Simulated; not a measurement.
The input, for the program:

```yaml
crystal:
  periodic: [false, false, false]
  atoms:
    - {symbol: Sb, position_ang: [0.000000, -0.014311, 0.000000]}
    - {symbol: H, position_ang: [0.000000, 0.864355, -1.465267]}
    - {symbol: H, position_ang: [0.000000, 0.864379, 1.465253]}
basis:
  gaussian: {orbitals: def2-SVP}
total_charge: 1
correlation: {method: sc_nevpt2, electrons: valence, active_space: {window: {electrons: 6, orbitals: 3}}}
output: {forces: true}
```

```sh
$ dft run in.yaml --threads 1 --pin off --events-out ev --progress --plain --max-ram 2393MiB
```

Output:

```
436 factors; integrals over basis functions are off by at most 5.7e-4 eV
mean field evaluation 1: about -6532.5669 eV, gradient 6.7e0 eV
mean field evaluation 2: about -6532.5693 eV, gradient 6.7e0 eV
mean field evaluation 4: about -6532.7737 eV, gradient 2.3e-1 eV
mean field evaluation 8: about -6532.7736 eV, gradient 1.6e-3 eV
mean field -6532.77363228 eV, -240.0750029131 hartree, gradient 3.1e-6 eV, S^2 0.000000; 0 other end points of the search recorded, 0 dependent functions left out; unrestricted orbitals would lower it
reference -6532.77363228 eV, -240.0750029131 hartree; 12, 12 occupied and 24, 24 virtual orbitals, 436 factors
state -6532.77363228 eV, -240.0750029131 hartree
state -6532.77363228 eV, -240.0750029131 hartree; corrected -6535.04971628 eV, -240.1586474574 hartree
the calculation of the forces begins
Error: an active orbital is full or empty, and SC-NEVPT2 has no forces then: leave it out of the active space
```

The run gave no result to rely on (stopped by an error).

Ran on 1 thread of Intel Xeon, shared host: 2.1 s wall, 0.08 GiB peak host memory.
